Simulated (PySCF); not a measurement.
**PBE/cc-pVDZ run of C5H8 (spiropentane)**

Aim: the energy change on altering one bond length of C5H8 (spiropentane) at PBE/cc-pVDZ, from 2 runs. The job is set up through a Python script.

The calculation is run with PySCF 2.14.0.

## (1) Starting point

C5H8 has 13 atoms, charge 0, and is taken as a singlet. SMILES: `C1CC12CC2`. The coordinates come from a GFN2-xTB relaxation.

Bond lengths: C1–C2 1.514 Å, C1–C3 1.478 Å, C2–C3 1.478 Å, C3–C4 1.478 Å, C3–C5 1.478 Å, C4–C5 1.514 Å, C1–H6 1.081 Å, C1–H7 1.081 Å, C2–H8 1.081 Å, C2–H9 1.081 Å, C4–H10 1.081 Å, C4–H11 1.081 Å, C5–H12 1.081 Å, C5–H13 1.081 Å. Some angles: C1–C2–C3 59.2°, C2–C1–C3 59.2°, C1–C3–C2 61.6°, C1–C3–C4 137.6°, C1–C3–C5 137.6°, C2–C3–C4 137.5°, C2–C3–C5 137.5°, C4–C3–C5 61.6°, C3–C4–C5 59.2°, C3–C5–C4 59.2°.

## (2) The energy at PBE/cc-pVDZ

The input, calc.py:

```python
from pyscf import gto, dft

mol = gto.Mole()
mol.atom = '''
C     -0.633700     0.282750     1.305530
C     -1.021880    -0.941280     0.503550
C      0.000380     0.000530     0.000490
C      1.368010    -0.070480    -0.555690
C      0.288030     0.729290    -1.252960
H     -0.053790     0.139370     2.206240
H     -1.344250     1.094330     1.371890
H     -1.993700    -0.953040     0.030880
H     -0.703750    -1.909020     0.863870
H      1.693820    -0.993430    -1.013800
H      2.160250     0.469120    -0.056700
H     -0.112210     0.344250    -2.180120
H      0.352800     1.807610    -1.223180
'''
mol.charge = 0
mol.verbose = 3
mol.basis = 'cc-pvdz'
mol.max_memory = 1860
mol.build()

mf = dft.RKS(mol)
mf.xc = 'pbe'
mf.grids.level = 5
mf.conv_tol = 1e-10
mf.kernel()
if not mf.converged:
    mf = mf.newton().run(mf.mo_coeff, mf.mo_occ)

energy = mf.e_tot
print(f'total energy: {energy:.8f} hartree')
```

Command:

```bash
$ OMP_NUM_THREADS=1 python calc.py
```

The program printed:

```text
converged SCF energy = -195.006105655782
total energy: -195.00610566 hartree
```

Run time: 35 s. Hardware: 1 thread of Intel Xeon at 2.70GHz, shared host; peak memory 0.59 GiB.

## (3) The distorted shape

The input, geometry.xyz:

```xyz
13
C5H8
C     -0.147793     0.288630     1.541864
C     -0.535973    -0.935400     0.739884
C      0.486287     0.006410     0.236824
C      1.853917    -0.064600    -0.319356
C      0.773937     0.735170    -1.016626
H      0.432117     0.145250     2.442574
H     -0.858343     1.100210     1.608224
H     -1.993700    -0.953040     0.030880
H     -0.217843    -1.903140     1.100204
H      2.179727    -0.987550    -0.777466
H      2.646157     0.475000     0.179634
H      0.373697     0.350130    -1.943786
H      0.838707     1.813490    -0.986846
```

The input, job.py:

```python
from pyscf import gto, dft

system = gto.Mole()
system.atom = 'geometry.xyz'
system.spin = 0
system.verbose = 4
system.max_memory = 1860
system.basis = 'cc-pvdz'
system.build()

mf = dft.RKS(system)
mf.xc = 'pbe'
mf.conv_tol = 1e-10
mf.grids.level = 5
mf.kernel()
if not mf.converged:
    mf = mf.newton().run(mf.mo_coeff, mf.mo_occ)

energy = mf.e_tot
print('E = %.10f Eh' % energy)
```

Command:

```bash
$ OMP_NUM_THREADS=1 python job.py
```

The program printed:

```text
PySCF version 2.14.0

[... 86 lines left out ...]
converged SCF energy = -194.939350752312
E = -194.9393507523 Eh
```

Wall time 38 s (1 thread of Intel Xeon at 2.70GHz, shared host); peak memory 0.59 GiB.

## (4) Summary of results

At PBE/cc-pVDZ:

| quantity | value |
| --- | --- |
| first shape: total energy | -195.00611 Eh |
| first shape: dipole moment | 0.00 D |
| first shape: HOMO energy | -6.45 eV |
| first shape: LUMO energy | 1.55 eV |
| first shape: HOMO–LUMO gap | 8.00 eV |
| distorted shape: total energy | -194.93935 Eh |
| distorted shape: dipole moment | 0.71 D |
| distorted shape: HOMO energy | -6.49 eV |
| distorted shape: LUMO energy | -0.94 eV |
| distorted shape: HOMO–LUMO gap | 5.55 eV |
| energy change with the C2–H8 bond stretched from 1.081 to 1.621 Å | 1.816 eV |

What this shows: With the C2–H8 bond stretched from 1.081 to 1.621 Å the energy rises by 1.82 eV (175 kJ/mol). The first shape isn't relaxed at this level, so the change isn't measured from a minimum. Mulliken charges (distorted shape) run from -0.13 on C3 to +0.04 on H9.
